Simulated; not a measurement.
in.yaml

```yaml
crystal:
  periodic: [false, false, false]
  atoms:
    - {symbol: Li, position_ang: [0.000000, 0.000000, 3.886933]}
    - {symbol: Mg, position_ang: [0.000000, 0.000000, 1.097033]}
    - {symbol: H, position_ang: [0.000000, 0.000000, -4.983967]}
basis:
  gaussian: {orbitals: def2-SVP, fitting: {mean_field: def2-universal-jkfit}}
correlation: {active_space: {ras: {orbitals: [2, 0, 24], electrons: 4, max_holes: 3, max_particles: 3}, fixed_orbitals: true}}
scf: {lower_state_search: light}
```

```sh
$ dft run in.yaml --threads 1 --pin off --events-out ev --progress --plain --max-ram 2393MiB
```

The program prints:

```
181 factors; integrals over basis functions are off by at most 7.1e-1 eV
mean field evaluation 1: about -5640.6013 eV, gradient 1.0e1 eV
mean field evaluation 2: about -5630.8644 eV, gradient 1.1e1 eV
mean field evaluation 4: about -5640.8994 eV, gradient 8.5e0 eV
mean field evaluation 8: about -5642.1180 eV, gradient 1.2e0 eV
mean field evaluation 16: about -5640.0301 eV, gradient 1.3e1 eV
mean field evaluation 32: about -5636.5843 eV, gradient 3.6e0 eV
mean field -5642.13351915 eV, -207.3445824535 hartree, gradient 7.0e-7 eV, S^2 0.000000; 5 other end points of the search recorded, 0 dependent functions left out
reference -5642.13351915 eV, -207.3445824535 hartree; 8, 8 occupied and 24, 24 virtual orbitals, 181 factors
state -5645.88463986 eV, -207.4824335967 hartree
Total energy: -5645.88463986 eV, -207.4824335967 hartree
```

Ran on 1 thread of Arm Neoverse V2, shared host: 0.63 s wall, 0.2 GiB peak host memory.
